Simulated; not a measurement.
Relaxation of C$_{2}$H$_{7}$FN$_{2}$ (12 atoms, charge 0, multiplicity 1), to a largest force component of 0.015 eV/Å in at most 40 steps.

Theory: RKS r2SCANh/6-31G.

```xyz
12
Properties=species:S:1:pos:R:3:forces:R:3
N -1.243 -0.777 0.183 -2.15 3.48 -0.55
C 0.088 -0.544 0.654 1.11 0.01 1.56
C 0.770 0.664 -0.025 3.56 -3.06 0.27
N 0.671 0.710 -1.456 -3.25 0.13 -0.05
F 0.256 1.795 0.470 -1.85 3.12 1.31
H -1.808 0.149 0.345 1.10 -2.01 -0.65
H -1.718 -1.444 0.745 -0.46 -1.16 0.33
H 0.691 -1.441 0.440 0.01 0.23 0.19
H 0.069 -0.371 1.781 0.68 -0.08 -0.97
H 1.871 0.667 0.257 -1.05 -0.29 -0.24
H 0.826 -0.217 -1.803 0.86 -0.84 -0.61
H -0.397 0.754 -1.557 1.45 0.46 -0.60
```

Where does it end, and by what steps?

The forces met the threshold. Limits of this set-up: no polarisation functions. After 13 steps the energy has fallen by 1.310 eV; H11 moved furthest, 1.18 Å.

```tsv
step	energy less start (eV)	largest force component (eV/Å)	accepted
0	0.0000	3.559	yes
1	-0.6189	1.554	yes
2	-0.7846	1.178	yes
3	-0.8600	1.235	yes
4	-0.9560	0.617	yes
5	-1.0550	0.551	yes
6	-1.1372	0.908	yes
7	-1.1618	1.810	yes
8	-1.2574	0.513	yes
9	-1.2886	0.342	yes
10	-1.3052	0.169	yes
11	-1.3092	0.105	yes
12	-1.3099	0.017	yes
13	-1.3099	0.013	yes
```

```xyz
12
Properties=species:S:1:pos:R:3
N -1.334 -0.550 0.333
C 0.062 -0.568 0.755
C 0.810 0.475 -0.055
N 0.627 0.292 -1.418
F 0.214 1.773 0.433
H -1.790 0.330 0.538
H -1.882 -1.355 0.598
H 0.484 -1.554 0.540
H 0.218 -0.350 1.822
H 1.861 0.568 0.221
H 1.109 0.897 -2.060
H -0.302 -0.014 -1.674
```

Whether the end is a true minimum wasn't checked by a vibrational analysis.

Time of the run: 69 s on 1 thread of Arm Neoverse V2 (shared host), peak memory 0.16 GiB.
